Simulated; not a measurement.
Cubic perovskite BaSnO3, treated with PBEsol (plane waves, PAW).

Run with plane-wave cutoff 560 eV, 6×6×6 k mesh, perturbation theory, scalar-relativistic PAW data made under PBE.

Computed at the level's own relaxed cell.

```xyz
5
Lattice="4.1219 0.0000 0.0000 0.0000 4.1219 0.0000 0.0000 0.0000 4.1219" Properties=species:S:1:pos:R:3 pbc="T T T"
Ba     0.0000     0.0000     0.0000
Sn     2.0609     2.0609     2.0609
O      2.0609     0.0000     2.0609
O      0.0000     2.0609     2.0609
O      2.0609     2.0609     0.0000
```

Harmonic phonon frequencies (cm⁻¹; i marks an imaginary mode; at Γ without the LO shift):

```
q point                                                  frequencies
-------  -----------------------------------------------------------
Γ              0 0 0 121 121 121 199 199 199 221 221 221 611 611 611
X          89 89 122 122 137 218 225 225 231 231 237 387 616 616 681
M            68 87 97 97 152 208 208 246 246 298 298 369 472 621 723
R        54i 54i 54i 109 109 109 266 266 266 315 315 315 469 469 742
```

Imaginary modes appear, so the structure is dynamically unstable at this level.

Note: the relaxation could not lower the start's symmetry, so the cell can be a saddle point above a distorted one; the run finds an imaginary mode (54i cm⁻¹), so the cell is a saddle point at this level.

The program is an electronic-structure code.
